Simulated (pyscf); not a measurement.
PySCF, gas phase, ωB97X-D3(BJ)/def2-SVP geometries. Correlated levels are frozen-core, on RHF or UHF. ΔMP2 is the change of the MP2 total energy from the triple- to the quadruple-zeta basis.

SMILES: [O]=[SnH2]
```xyz
4

O      0.2060     0.2430     1.0736
Sn    -1.1524    -0.4347     0.0432
H     -1.1584    -2.0130    -0.6209
H     -2.5671     0.4369    -0.3728
```

**Question.** What is the homolytic dissociation enthalpy (298 K, CCSD(T)/def2-TZVPP + ΔMP2(QZVPP)) of the H–Sn bond of O=SnH₂ (SMILES [O]=[SnH2]), to [O=SnH]• + H•?

**Answer.** H–Sn to [O=SnH]• + H•: 63.1 kcal/mol. The radicals are drawn with the spin at the cut bond; how far it spreads was not checked. O=SnH₂ lies 54.1 kcal/mol over its isomer HO–SnH: [singlet], and others may lie lower still (electronic energy, ωB97M-D3(BJ)). The CCSD(T) − MP2 part came from the unnamed code, without density fitting, on the same reference. The largest closed-shell T1 diagnostic is 0.030, which may signal static correlation. The frozen core leaves the outer d or s,p core shells of the metals and heavy elements correlated in the MP2 and CC values, and def2-TZVPP describes them poorly, which can shift differences by a few kcal/mol. Elements past Kr carry the def2 core potentials, without spin-orbit coupling.
